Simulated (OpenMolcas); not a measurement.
# A workflow on NH+ (SMILES [NH+])

Aim: the energy (UHF/6-31G**), then a single-point energy (CASSCF(3,3)/6-31G**), then a single-point energy (CASPT2(3,3)/6-31G**), then the energy (SC-NEVPT2(3,3)/6-31G**), then a single-point energy (MRCI(3,3)/6-31G**) of NH+. 

Program for the calculation: OpenMolcas 26.06.

### Step 1. The molecule

NH+ has 2 atoms, charge +1, and is taken as a doublet. SMILES: `[NH+]`. The N1–H2 distance was set to 1.912 Å, away from the relaxed value.

### Step 2. A single-point energy at UHF/6-31G(d,p) (spherical functions) (run 1)

The input, step1.inp:

```
&GATEWAY
  BasLib=$CurrDir
  Coord
  2
  angstrom
  N        0.000000       0.000000      -0.819450
  H        0.000000       0.000000       1.092650
  Basis=6-31Gss
  Group=NoSym

&SEWARD

&SCF
  UHF
  Charge=1
  Spin=2
  Scramble=0.25
  PrOrbitals=1 1
```

The basis set 6-31G** is read from a file made from the Basis Set Exchange's data (not shown).

Launch:

```
$ export MOLCAS_MEM=1860
$ pymolcas step1.inp > step1.log
```

The log of the run:

```text
--- Start Module: gateway ---
[...]
--- Stop Module: gateway /rc=_RC_ALL_IS_WELL_ ---
--- Start Module: seward ---
[...]
      Basis functions           19
--- Stop Module: seward /rc=_RC_ALL_IS_WELL_ ---
--- Start Module: scf ---
[...]
       Convergence after  51 Iterations
[...]
::    Total SCF energy                                -54.4052621964
[...]
      Total spin, S                                     0.9276647038
[...]
      Total electronic charge=    7.000000
      Total            charge=    1.000000
[...]
      Dipole Moment (debye):
      Origin of the operator (angstrom)=    0.0000    0.0000   -0.6911
                   X=  1.7005E-05               Y=  1.0530E-05               Z=  3.1282E+00           Total=  3.1282E+00
      Center of Charge (angstrom)
[...]
--- Stop Module: scf /rc=_RC_ALL_IS_WELL_ ---
[...]
```

Wall time 2.5 s (1 thread of Arm Neoverse V1, shared host); peak memory 0.37 GiB.

### Step 3. The energy at CASSCF(3,3)/6-31G(d,p) (spherical functions) (run 2)

The input, step2.input:

```
&GATEWAY
BASLIB=$CurrDir
COORD
2
angstrom
N        0.000000       0.000000      -0.819450
H        0.000000       0.000000       1.092650
BASIS=6-31Gss
GROUP=NoSym
&SEWARD
&RASSCF
FILEORB=$CurrDir/step1.UnaOrb
SPIN=2
NACTEL=3 0 0
INACTIVE=2
RAS2=3
ORBLISTING=Nothing
ORBAPPEAR=Compact
```

The basis set 6-31G** is read from a file made from the Basis Set Exchange's data (not shown).

Launch:

```
$ export MOLCAS_MEM=1860
$ pymolcas step2.input > step2.log
```

The log of the run:

```text
--- Start Module: gateway ---
[...]
--- Stop Module: gateway /rc=_RC_ALL_IS_WELL_ ---
--- Start Module: seward ---
[...]
      Basis functions           19
--- Stop Module: seward /rc=_RC_ALL_IS_WELL_ ---
--- Start Module: rasscf ---
[...]
      Number of active orbitals                  3
[...]
      Spin quantum number                      0.5
[...]
      Active orbitals                            3
[...]
      Number of CSFs                             8
[...]
      Number of root(s) required                 1
[...]
      Convergence after  9 iterations
[...]
      printout of CI-coefficients larger than  0.05 for root  1
      energy=     -54.381584
      conf/sym  111     Coeff  Weight
             1  2u0   0.61288 0.37562
             4  udu   0.43301 0.18750
             6  uud   0.25000 0.06250
             8  0u2   0.61187 0.37438
      Natural orbitals and occupation numbers for root  1
      sym 1:   1.001240   1.000000   0.998760
      ************************************************************************************************************************
      *                                                    Final results                                                     *
[...]
::    RASSCF root number  1 Total energy:    -54.38158433
[...]
      Total electronic charge=    7.000000
      Total            charge=    1.000000
[...]
      Dipole Moment (debye):
      Origin of the operator (angstrom)=    0.0000    0.0000   -0.6911
                   X= -1.1230E-04               Y= -7.2045E-05               Z=  1.8173E+00           Total=  1.8173E+00
      Center of Charge (angstrom)
[...]
--- Stop Module: rasscf /rc=_RC_ALL_IS_WELL_ ---
[...]
```

Wall time 1.8 s (1 thread of Arm Neoverse V1, shared host); peak memory 0.37 GiB.

### Step 4. A single-point energy at CASPT2(3,3)/6-31G(d,p) (spherical functions) (run 3)

The input, step3.input:

```
&gateway
  baslib = $CurrDir
  coord
  2
  angstrom
  N        0.000000       0.000000      -0.819450
  H        0.000000       0.000000       1.092650
  basis = 6-31Gss
  group = NoSym

&seward

&rasscf
  fileorb = $CurrDir/step2.RasOrb
  spin = 2
  nactel = 3 0 0
  inactive = 2
  ras2 = 3
  orblisting = Nothing
  orbappear = Compact

&caspt2
  imaginary = 0.1
  frozen = 1
```

The basis set 6-31G** is read from a file made from the Basis Set Exchange's data (not shown).

Launch:

```
$ export MOLCAS_MEM=1860
$ pymolcas step3.input > step3.log
```

The log of the run:

```text
--- Start Module: gateway ---
[...]
--- Stop Module: gateway /rc=_RC_ALL_IS_WELL_ ---
[...]
      Basis functions           19
[...]
--- Start Module: rasscf ---
[...]
      Number of active orbitals                  3
[...]
      Spin quantum number                      0.5
[...]
      Active orbitals                            3
[...]
      Number of CSFs                             8
[...]
      Number of root(s) required                 1
[...]
      Convergence after  4 iterations
[...]
      printout of CI-coefficients larger than  0.05 for root  1
      energy=     -54.381584
      conf/sym  111     Coeff  Weight
             1  2u0   0.61303 0.37580
             4  udu   0.43301 0.18750
             6  uud   0.25000 0.06250
             8  0u2   0.61172 0.37420
      Natural orbitals and occupation numbers for root  1
      sym 1:   1.001607   1.000000   0.998393
      ************************************************************************************************************************
      *                                                    Final results                                                     *
[...]
::    RASSCF root number  1 Total energy:    -54.38158438
[...]
      Total electronic charge=    7.000000
      Total            charge=    1.000000
[...]
      Dipole Moment (debye):
      Origin of the operator (angstrom)=    0.0000    0.0000   -0.6911
                   X= -1.4280E-04               Y= -9.1489E-05               Z=  1.8172E+00           Total=  1.8172E+00
      Center of Charge (angstrom)
[...]
--- Stop Module: rasscf /rc=_RC_ALL_IS_WELL_ ---
--- Start Module: caspt2 ---
[...]
      E2 (Variational):          -0.0729473612
      Total energy:             -54.4545317417
[...]
      Reference weight:           0.97467
[...]
::    CASPT2 Root  1     Total energy:    -54.45453174
[...]
--- Stop Module: caspt2 /rc=_RC_ALL_IS_WELL_ ---
[...]
```

It took 1.8 s on 1 thread of Arm Neoverse V1, shared host; peak memory 0.37 GiB.

### Step 5. A single-point energy at SC-NEVPT2(3,3)/6-31G(d,p) (spherical functions) (run 4)

The input, step4.input:

```
&GATEWAY
 BasLib=$CurrDir
 Coord
 2
 angstrom
 N        0.000000       0.000000      -0.819450
 H        0.000000       0.000000       1.092650
 Basis=6-31Gss
 Group=NoSym

&SEWARD

&RASSCF
 FileOrb=$CurrDir/step2.RasOrb
 Spin=2
 Nactel=3 0 0
 Inactive=2
 Ras2=3
 OrbListing=Nothing
 OrbAppear=Compact

&CASPT2
 SC-NEVPT2
 Frozen=1
```

The basis set 6-31G** is read from a file made from the Basis Set Exchange's data (not shown).

Launch:

```
$ export MOLCAS_MEM=1860
$ pymolcas step4.input > step4.log
```

The log of the run:

```text
--- Start Module: gateway ---
[...]
--- Stop Module: gateway /rc=_RC_ALL_IS_WELL_ ---
[...]
      Basis functions           19
[...]
--- Start Module: rasscf ---
[...]
      Number of active orbitals                  3
[...]
      Spin quantum number                      0.5
[...]
      Active orbitals                            3
[...]
      Number of CSFs                             8
[...]
      Number of root(s) required                 1
[...]
      Convergence after  4 iterations
[...]
      printout of CI-coefficients larger than  0.05 for root  1
      energy=     -54.381584
      conf/sym  111     Coeff  Weight
             1  2u0   0.61303 0.37580
             4  udu   0.43301 0.18750
             6  uud   0.25000 0.06250
             8  0u2   0.61172 0.37420
      Natural orbitals and occupation numbers for root  1
      sym 1:   1.001607   1.000000   0.998393
      ************************************************************************************************************************
      *                                                    Final results                                                     *
[...]
::    RASSCF root number  1 Total energy:    -54.38158438
[...]
      Total electronic charge=    7.000000
      Total            charge=    1.000000
[...]
      Dipole Moment (debye):
      Origin of the operator (angstrom)=    0.0000    0.0000   -0.6911
                   X= -1.4280E-04               Y= -9.1489E-05               Z=  1.8172E+00           Total=  1.8172E+00
      Center of Charge (angstrom)
[...]
--- Stop Module: rasscf /rc=_RC_ALL_IS_WELL_ ---
--- Start Module: caspt2 ---
[...]
      E2 (Variational):          -0.0698497370
[...]
      E2 (Variational):          -0.0698488414
      Total energy:             -54.4514332220
[...]
      Reference weight:           0.97741
[...]
::    SC-NEVPT2 Root  1     Total energy:    -54.45143322
[...]
```

Run time: 1.7 s. Hardware: 1 thread of Arm Neoverse V1, shared host; peak memory 0.37 GiB.

### Step 6. The energy at MRCI(3,3)/6-31G(d,p) (spherical functions) (run 5)

The input, step5.input:

```
&GATEWAY
 BASLIB
 $CurrDir
 COORD
 2
 angstrom
 N        0.000000       0.000000      -0.819450
 H        0.000000       0.000000       1.092650
 BASIS
 6-31Gss
 GROUP
 NoSym

&SEWARD

&RASSCF
 FILEORB
 $CurrDir/step2.RasOrb
 SPIN
 2
 NACTEL
 3 0 0
 INACTIVE
 2
 RAS2
 3
 ORBLISTING
 Nothing
 ORBAPPEAR
 Compact

&MOTRA
 LUMORB
 FROZEN
 1

&GUGA
 ELECTRONS
 5
 SPIN
 2
 INACTIVE
 1
 ACTIVE
 3
 CIALL
 1

&MRCI
 SDCI
```

The basis set 6-31G** is read from a file made from the Basis Set Exchange's data (not shown).

Launch:

```
$ export MOLCAS_MEM=1860
$ pymolcas step5.input > step5.log
```

The log of the run:

```text
--- Start Module: gateway ---
[...]
--- Stop Module: gateway /rc=_RC_ALL_IS_WELL_ ---
[...]
      Basis functions           19
[...]
      Number of active orbitals                  3
[...]
      Spin quantum number                      0.5
[...]
      Active orbitals                            3
[...]
      Number of CSFs                             8
[...]
      Number of root(s) required                 1
[...]
      Convergence after  4 iterations
[...]
      printout of CI-coefficients larger than  0.05 for root  1
      energy=     -54.381584
      conf/sym  111     Coeff  Weight
             1  2u0   0.61303 0.37580
             4  udu   0.43301 0.18750
             6  uud   0.25000 0.06250
             8  0u2   0.61172 0.37420
      Natural orbitals and occupation numbers for root  1
      sym 1:   1.001607   1.000000   0.998393
      ************************************************************************************************************************
      *                                                    Final results                                                     *
[...]
::    RASSCF root number  1 Total energy:    -54.38158438
[...]
      Dipole Moment (debye):
      Origin of the operator (angstrom)=    0.0000    0.0000   -0.6911
                   X= -1.4280E-04               Y= -9.1489E-05               Z=  1.8172E+00           Total=  1.8172E+00
      Center of Charge (angstrom)
[...]
       (But an ACPF correction will be computed)
       USE THE DEFAULT ACPF G-VALUE GFAC=  0.40000000000000002
[...]
                      CI ENERGY:   -54.47341930
[...]
                ACPF CORRECTION:    -0.00292363
[...]
      Total electronic charge=    7.000000
      Total            charge=    1.000000
[...]
     ACPF CORRECTION:     -0.00292363
[...]
  CI State   1     Total energy:    -54.47341930     QDav:     -0.00497837     QACPF:     -0.00292363
[...]
```

It took 1.9 s on 1 thread of Arm Neoverse V1, shared host; peak memory 0.37 GiB.

### Step 7. Outcome

| quantity | value |
| --- | --- |
| run 1, UHF/6-31G**: total energy | -54.40526 Eh |
| run 1, UHF/6-31G**: HOMO energy (highest over α and β) | -22.68 eV |
| run 1, UHF/6-31G**: LUMO energy (lowest over α and β) | -10.38 eV |
| run 1, UHF/6-31G**: ⟨S²⟩ | 1.788 |
| run 2, CASSCF(3,3)/6-31G**: total energy | -54.38158 Eh |
| run 3, CASPT2(3,3)/6-31G**: total energy | -54.45453 Eh |
| run 4, SC-NEVPT2(3,3)/6-31G**: total energy | -54.45143 Eh |
| run 5, MRCI(3,3)/6-31G**: total energy | -54.47342 Eh |

In words: ⟨S²⟩ (run 1, UHF/6-31G**) is 1.79 where a pure doublet has 0.75: the reference is spin-contaminated.
